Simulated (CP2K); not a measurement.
# C3H4Cl (SMILES C=[C]CCl) at PM6, part 2 of 2

CP2K 2026.2. Earlier steps stand in the parts before.

**3. The distorted shape, same level**

File molecule.inp:

```
&GLOBAL
  PROJECT_NAME molecule
  RUN_TYPE ENERGY
  PRINT_LEVEL MEDIUM
&END GLOBAL
&FORCE_EVAL
  METHOD QUICKSTEP
  &DFT
    CHARGE 0
    MULTIPLICITY 2
    UKS T
    &QS
      METHOD PM6
      EPS_DEFAULT 1.0E-10
      &SE
        &COULOMB
          CUTOFF [angstrom] 50
          RC_RANGE [angstrom] 0
        &END COULOMB
        &EXCHANGE
          CUTOFF [angstrom] 50
          RC_RANGE [angstrom] 0
        &END EXCHANGE
      &END SE
    &END QS
    &POISSON
      PERIODIC NONE
      POISSON_SOLVER ANALYTIC
    &END POISSON
    ! SCF settings
    &SCF
      SCF_GUESS ATOMIC
      EPS_SCF 1.0E-07
      MAX_SCF 100
      ADDED_MOS 8
      &DIAGONALIZATION
        ALGORITHM STANDARD
      &END DIAGONALIZATION
      &MIXING
        METHOD DIRECT_P_MIXING
        ALPHA 0.4
      &END MIXING
    &END SCF
    ! extra output
    &PRINT
      &MOMENTS
        PERIODIC F
        REFERENCE COM
        MAX_MOMENT 1
      &END MOMENTS
      &MO ON
        ENERGIES T
        OCCUPATION_NUMBERS T
        NDIGITS 6
        &EACH
          QS_SCF 0
        &END EACH
        ADD_LAST NUMERIC
      &END MO
      &HIRSHFELD OFF
      &END HIRSHFELD
    &END PRINT
  &END DFT
  ! structure
  &SUBSYS
    &CELL
      ABC [angstrom] 14.6 16.5 14.4
      PERIODIC NONE
    &END CELL
    &COORD
      C      6.593600     9.447866     7.055870
      C      7.159690     8.370726     7.471260
      C      7.551640     7.046266     7.534050
      Cl     6.818770     6.014736     6.023970
      H      5.983900     9.488086     6.156740
      H      6.698287    10.485264     7.627748
      H      7.148010     6.491626     8.376030
      H      8.616100     6.880576     7.396960
    &END COORD
  &END SUBSYS
&END FORCE_EVAL
```

Launch:

```console
$ OMP_NUM_THREADS=1 cp2k.psmp -i molecule.inp > molecule.out 2>&1
```

Standard output:

```text
CP2K| version string:                                       CP2K version 2026.2
 CP2K| Input file name                                              molecule.inp

 GLOBAL| Basis set file name                                           BASIS_SET
 GLOBAL| Potential file name                                           POTENTIAL
 GLOBAL| Coordinate file name                                      __STD_INPUT__
 GLOBAL| Method name                                                        CP2K
 GLOBAL| Project name                                                   molecule
 GLOBAL| Run type                                                         ENERGY
 GLOBAL| FFT library                                                       FFTW3
 GLOBAL| Diagonalization library                                       ScaLAPACK
 GLOBAL| Global print level                                               MEDIUM
 GLOBAL| Total number of message passing processes                             1
 GLOBAL| Number of threads for this process                                    1
 GLOBAL| CPU model name                                                  UNKNOWN

 CELL| Volume [angstrom^3]:                                          3468.960000
 CELL| Vector a [angstrom]:      14.600     0.000     0.000   |a| =    14.600000
 CELL| Vector b [angstrom]:       0.000    16.500     0.000   |b| =    16.500000
 CELL| Vector c [angstrom]:       0.000     0.000    14.400   |c| =    14.400000
 CELL| Angle (b,c), alpha [degree]:                                    90.000000
 CELL| Angle (a,c), beta  [degree]:                                    90.000000
 CELL| Angle (a,b), gamma [degree]:                                    90.000000
 CELL| Numerically orthorhombic:                                             YES
 CELL| Periodicity                                                          NONE

 GENERATE|  Preliminary Number of Bonds generated:                             0
 GENERATE|  Achieved consistency in connectivity generation.

                                   2008 - 2015

 SEMIEMPIRICAL|                             Coulomb Integral cutoff/taper values
 SEMIEMPIRICAL| Cutoff [a.u.]                                             94.486
 SEMIEMPIRICAL| Taper  [a.u.]                                             94.486
 SEMIEMPIRICAL| Range  [a.u.]                                              0.000

 SEMIEMPIRICAL|                            Exchange Integral cutoff/taper values
 SEMIEMPIRICAL| Cutoff [a.u.]                                             94.486
 SEMIEMPIRICAL| Taper  [a.u.]                                             94.486
 SEMIEMPIRICAL| Range  [a.u.]                                              0.000

 ATOMIC KIND INFORMATION

  1. Atomic kind: C                                     Number of atoms:       3

     Orbital Basis Set                                             Carbon_STO-6G

       Number of orbital shell sets:                                           2
       Number of orbital shells:                                               2
       Number of primitive Cartesian functions:                               12
       Number of Cartesian basis functions:                                    4
       Number of spherical basis functions:                                    4
       Norm type:                                                              2

     AE Potential information for                                         Carbon
       Gaussian exponent of the core charge distribution:               3.373250
       Electronic configuration (s p d ...):                       2   2   0   0

  2. Atomic kind: Cl                                    Number of atoms:       1

     Orbital Basis Set                                           Chlorine_STO-6G

       Number of orbital shell sets:                                           3
       Number of orbital shells:                                               3
       Number of primitive Cartesian functions:                               18
       Number of Cartesian basis functions:                                   10
       Number of spherical basis functions:                                    9
       Norm type:                                                              2

     AE Potential information for                                       Chlorine
       Gaussian exponent of the core charge distribution:               2.040608
       Electronic configuration (s p d ...):                       2   5   0   0

  3. Atomic kind: H                                     Number of atoms:       4

     Orbital Basis Set                                           Hydrogen_STO-6G

       Number of orbital shell sets:                                           1
       Number of orbital shells:                                               1
       Number of primitive Cartesian functions:                                6
       Number of Cartesian basis functions:                                    1
       Number of spherical basis functions:                                    1
       Norm type:                                                              2

     AE Potential information for                                       Hydrogen
       Gaussian exponent of the core charge distribution:              12.500000
       Electronic configuration (s p d ...):                       1   0   0   0

 MOLECULE KIND INFORMATION

 All atoms are their own molecule, skipping detailed information

 TOTAL NUMBERS AND MAXIMUM NUMBERS

  Total number of            - Atomic kinds:                                   3
                             - Atoms:                                          8
                             - Shell sets:                                    13
                             - Shells:                                        13
                             - Primitive Cartesian functions:                 78
                             - Cartesian basis functions:                     26
                             - Spherical basis functions:                     25

  Maximum angular momentum of the orbital basis functions:                     2

 MODULE QUICKSTEP: ATOMIC COORDINATES IN ANGSTROM

   Atom Kind Element         X             Y             Z       Z(eff)     Mass
      1    1 C     6      6.593600      9.447866      7.055870   4.0000  12.0107
      2    1 C     6      7.159690      8.370726      7.471260   4.0000  12.0107
      3    1 C     6      7.551640      7.046266      7.534050   4.0000  12.0107
      4    2 Cl   17      6.818770      6.014736      6.023970   7.0000  35.4530
      5    3 H     1      5.983900      9.488086      6.156740   1.0000   1.0079
      6    3 H     1      6.698287     10.485264      7.627748   1.0000   1.0079
      7    3 H     1      7.148010      6.491626      8.376030   1.0000   1.0079
      8    3 H     1      8.616100      6.880576      7.396960   1.0000   1.0079

 SCF PARAMETERS         Density guess:                                    ATOMIC
                        --------------------------------------------------------
                        max_scf:                                             100
                        max_scf_history:                                       0
                        max_diis:                                              4
                        --------------------------------------------------------
                        eps_scf:                                        1.00E-07
                        eps_scf_history:                                0.00E+00
                        eps_diis:                                       1.00E-01
                        eps_eigval:                                     1.00E-05
                        --------------------------------------------------------
                        level_shift [a.u.]:                             0.000000
                        added MOs                                         8    8
                        --------------------------------------------------------
                        Mixing method:                           DIRECT_P_MIXING
                        --------------------------------------------------------
                        No outer SCF

 PW_GRID| Information for grid number                                          1
 PW_GRID| Cutoff [a.u.]                                                      1.0
 PW_GRID| spherical cutoff:                                                   NO
 PW_GRID|   Bounds   1             -7       7                Points:          15
 PW_GRID|   Bounds   2             -7       7                Points:          15
 PW_GRID|   Bounds   3             -7       7                Points:          15
 PW_GRID| Volume element (a.u.^3)   6.936         Volume (a.u.^3)     23409.7027
 PW_GRID| Grid span                                                    FULLSPACE

 POISSON| Solver                                                        ANALYTIC
 POISSON| Periodicity                                                       NONE

 Extrapolation method: initial_guess

 Spin 1

 Number of electrons:                                                         12
 Number of occupied orbitals:                                                 12
 Number of molecular orbitals:                                                20

 Spin 2

 Number of electrons:                                                         11
 Number of occupied orbitals:                                                 11
 Number of molecular orbitals:                                                19

 Number of orbital functions:                                                 25
 Number of independent orbital functions:                                     25

 SCF WAVEFUNCTION OPTIMIZATION

  Step     Update method      Time    Convergence         Total energy    Change
  ------------------------------------------------------------------------------
     1 P_Mix/Diag. 0.40E+00    0.0     0.37699556       -19.6160145099 -1.96E+01
     2 P_Mix/Diag. 0.40E+00    0.0     0.23421200       -21.2912726558 -1.68E+00
     3 P_Mix/Diag. 0.40E+00    0.0     0.14448238       -22.5372080446 -1.25E+00
     4 P_Mix/Diag. 0.40E+00    0.0     0.08907694       -23.3745674675 -8.37E-01
     5 DIIS/Diag.  0.55E-02    0.0     0.10413169       -23.9108176257 -5.36E-01
     6 P_Mix/Diag. 0.40E+00    0.0     0.00752353       -24.7725002192 -8.62E-01
     7 DIIS/Diag.  0.87E-03    0.0     0.00681004       -24.7725971455 -9.69E-05
     8 DIIS/Diag.  0.20E-02    0.0     0.00260313       -24.7728668502 -2.70E-04
     9 DIIS/Diag.  0.22E-02    0.0     0.00150163       -24.7728082037  5.86E-05
    10 DIIS/Diag.  0.22E-02    0.0     0.00085289       -24.7728018325  6.37E-06
    11 DIIS/Diag.  0.22E-02    0.0     0.02083408       -24.7728189838 -1.72E-05
    12 DIIS/Diag.  0.12E-02    0.0     0.00709239       -24.7731816163 -3.63E-04
    13 DIIS/Diag.  0.83E-03    0.0     0.01359773       -24.7732459614 -6.43E-05
    14 DIIS/Diag.  0.25E-03    0.0     0.00249909       -24.7733066560 -6.07E-05
    15 DIIS/Diag.  0.98E-04    0.0     0.00142265       -24.7733113325 -4.68E-06
    16 DIIS/Diag.  0.43E-04    0.0     0.00036738       -24.7733124642 -1.13E-06
    17 DIIS/Diag.  0.22E-04    0.0     0.00019900       -24.7733126570 -1.93E-07
    18 DIIS/Diag.  0.72E-05    0.0     0.00003276       -24.7733126860 -2.90E-08
    19 DIIS/Diag.  0.39E-05    0.0     0.00006461       -24.7733126883 -2.31E-09
    20 DIIS/Diag.  0.16E-05    0.0     0.00002387       -24.7733126897 -1.42E-09
    21 DIIS/Diag.  0.92E-06    0.0     0.00000469       -24.7733126898 -8.75E-11
    22 DIIS/Diag.  0.66E-06    0.0     0.00000228       -24.7733126898 -4.25E-11
    23 DIIS/Diag.  0.52E-06    0.0     0.00000652       -24.7733126898 -1.58E-11
    24 DIIS/Diag.  0.26E-06    0.0     0.00000095       -24.7733126899 -1.93E-11
    25 DIIS/Diag.  0.17E-06    0.0     0.00000226       -24.7733126899 -1.76E-12
    26 DIIS/Diag.  0.11E-06    0.0     0.00000031       -24.7733126899 -2.09E-12
    27 DIIS/Diag.  0.10E-06    0.0     0.00000120       -24.7733126899 -9.95E-14
    28 DIIS/Diag.  0.12E-06    0.0     0.00000029       -24.7733126899  1.07E-13
    29 DIIS/Diag.  0.90E-07    0.0     0.00000036       -24.7733126899 -3.55E-13
    30 DIIS/Diag.  0.75E-07    0.0     0.00000008       -24.7733126899 -2.06E-13

  *** SCF run converged in    30 steps ***

  Core-core repulsion energy [eV]:                           1270.49504826582279
  Core Hamiltonian energy [eV]:                             -1071.40973913679568
  Two-electron integral energy [eV]:                        -1746.40286026277795
  Electronic energy [eV]:                                   -1944.61116926818477

  Total energy [eV]:                                         -674.11612100236175

  Atomic reference energy [eV]:                               676.02797236160268
  Heat of formation [kcal/mol]:                                44.08834321036808

 MO| ALPHA EIGENVALUES AND OCCUPATION NUMBERS
 MO|
 MO|  Index      Eigenvalue [a.u.]        Eigenvalue [eV]             Occupation
 MO|      1              -1.039960             -28.298746               1.000000
 MO|      2              -0.972599             -26.465763               1.000000
 MO|      3              -0.929837             -25.302150               1.000000
 MO|      4              -0.695767             -18.932796               1.000000
 MO|      5              -0.591373             -16.092089               1.000000
 MO|      6              -0.588997             -16.027429               1.000000
 MO|      7              -0.557438             -15.168653               1.000000
 MO|      8              -0.503221             -13.693344               1.000000
 MO|      9              -0.413202             -11.243804               1.000000
 MO|     10              -0.401719             -10.931318               1.000000
 MO|     11              -0.393139             -10.697852               1.000000
 MO|     12              -0.347627              -9.459423               1.000000
 MO|     13               0.002211               0.060178               0.000000
 MO|     14               0.024973               0.679552               0.000000
 MO|     15               0.136175               3.705501               0.000000
 MO|     16               0.175962               4.788179               0.000000
 MO|     17               0.177824               4.838833               0.000000
 MO|     18               0.179083               4.873089               0.000000
 MO|     19               0.199849               5.438157               0.000000
 MO|     20               0.216000               5.877661               0.000000
 MO| Sum:                                                              12.000000
 MO| E(Fermi):           -0.347627 a.u.         -9.459423 eV
 MO| Band gap:            0.349839 a.u.          9.519601 eV

 MO| BETA EIGENVALUES AND OCCUPATION NUMBERS
 MO|
 MO|  Index      Eigenvalue [a.u.]        Eigenvalue [eV]             Occupation
 MO|      1              -1.030027             -28.028460               1.000000
 MO|      2              -0.953042             -25.933600               1.000000
 MO|      3              -0.904628             -24.616186               1.000000
 MO|      4              -0.686871             -18.690699               1.000000
 MO|      5              -0.587877             -15.996943               1.000000
 MO|      6              -0.571892             -15.561974               1.000000
 MO|      7              -0.542673             -14.766872               1.000000
 MO|      8              -0.489555             -13.321457               1.000000
 MO|      9              -0.408084             -11.104521               1.000000
 MO|     10              -0.394967             -10.747606               1.000000
 MO|     11              -0.388747             -10.578332               1.000000
 MO|     12              -0.045626              -1.241546               0.000000
 MO|     13               0.034250               0.931993               0.000000
 MO|     14               0.042202               1.148385               0.000000
 MO|     15               0.144167               3.922974               0.000000
 MO|     16               0.178176               4.848409               0.000000
 MO|     17               0.178382               4.854029               0.000000
 MO|     18               0.183569               4.995174               0.000000
 MO|     19               0.207400               5.643637               0.000000
 MO| Sum:                                                              11.000000
 MO| E(Fermi):           -0.388747 a.u.        -10.578332 eV
 MO| Band gap:            0.343121 a.u.          9.336787 eV

 POPULATION ANALYSIS

 # Atom  Element  Kind  Atomic population (alpha,beta)   Net charge  Spin moment
      1     C        1           2.055887     2.298847    -0.354733    -0.242960
      2     C        1           2.509479     1.515645    -0.025125     0.993834
      3     C        1           1.987494     2.111502    -0.098995    -0.124008
      4     Cl       2           3.752085     3.512217    -0.264303     0.239868
      5     H        3           0.433073     0.372865     0.194062     0.060209
      6     H        3           0.425002     0.374582     0.200417     0.050420
      7     H        3           0.418473     0.407146     0.174381     0.011327
      8     H        3           0.418507     0.407197     0.174296     0.011310
 # Total charge and spin        12.000000    11.000000     0.000000

 SE_DIPOLE| Dipole type                                             non-periodic
 SE_DIPOLE| Moment [a.u.]          -0.29161817      -0.72998391      -0.72859519
 SE_DIPOLE| Moment [Debye]         -0.74121939      -1.85543384      -1.85190409
 SE_DIPOLE| Derivative [a.u.]       0.00000000       0.00000000       0.00000000

 ENERGY| Total FORCE_EVAL ( QS ) energy [hartree]            -24.773312689863090

 MEMORY| Estimated peak process memory [MiB]                                 138

 -------------------------------------------------------------------------------
 ----                             MULTIGRID INFO                            ----
 -------------------------------------------------------------------------------
 total grid count     :          1332              cutoff [a.u.]            1.00

 -------------------------------------------------------------------------------
 -                                                                             -
 -                                T I M I N G                                  -
 -                                                                             -
 -------------------------------------------------------------------------------
 SUBROUTINE                       CALLS  ASD         SELF TIME        TOTAL TIME
                                MAXIMUM       AVERAGE  MAXIMUM  AVERAGE  MAXIMUM
 CP2K                                 1  1.0    0.004    0.004    0.127    0.127
 qs_energies                          1  2.0    0.000    0.000    0.115    0.115
 scf_env_do_scf                       1  3.0    0.000    0.000    0.113    0.113
 scf_env_do_scf_inner_loop           30  4.0    0.002    0.002    0.113    0.113
 qs_scf_new_mos                      30  5.0    0.001    0.001    0.080    0.080
 calculate_dm_sparse                 60  6.0    0.000    0.000    0.052    0.052
 cp_dbcsr_plus_fm_fm_t               60  7.0    0.001    0.001    0.051    0.051
 dbcsr_multiply_generic              60  8.0    0.002    0.002    0.038    0.038
 qs_ks_update_qs_env                 30  5.0    0.000    0.000    0.026    0.026
 rebuild_ks_matrix                   30  6.0    0.000    0.000    0.024    0.024
 build_se_fock_matrix                30  7.0    0.001    0.001    0.024    0.024
 make_m2s                           120  9.0    0.001    0.001    0.020    0.020
 build_fock_matrix_coulomb           30  8.0    0.004    0.004    0.017    0.017
 dbcsr_finalize                    1039 10.3    0.003    0.003    0.012    0.012
 dbcsr_complete_redistribute        180  8.3    0.006    0.006    0.012    0.012
 -------------------------------------------------------------------------------

 -------------------------------------------------------------------------------
```

It took 0.55 s on 1 thread of Arm Neoverse N1, shared host; peak memory 0.14 GiB.

**4. What came out**

This closing draws on all 2 parts.

At PM6:

| quantity | value |
| --- | --- |
| first shape: total energy | -24.77788 Eh |
| first shape: dipole moment | 2.54 D |
| first shape: HOMO energy (highest over α and β) | -9.53 eV |
| first shape: LUMO energy (lowest over α and β) | -1.28 eV |
| first shape: heat of formation | 41.2 kcal/mol |
| distorted shape: total energy | -24.77331 Eh |
| distorted shape: dipole moment | 2.72 D |
| distorted shape: HOMO energy (highest over α and β) | -9.46 eV |
| distorted shape: LUMO energy (lowest over α and β) | -1.24 eV |
| distorted shape: heat of formation | 44.1 kcal/mol |
| energy change with the C1–H6 bond stretched from 1.081 to 1.189 Å | 0.124 eV |

With the C1–H6 bond stretched from 1.081 to 1.189 Å the energy rises by 0.12 eV (2.9 kcal/mol). The first shape isn't relaxed at this level, so the change isn't measured from a minimum.
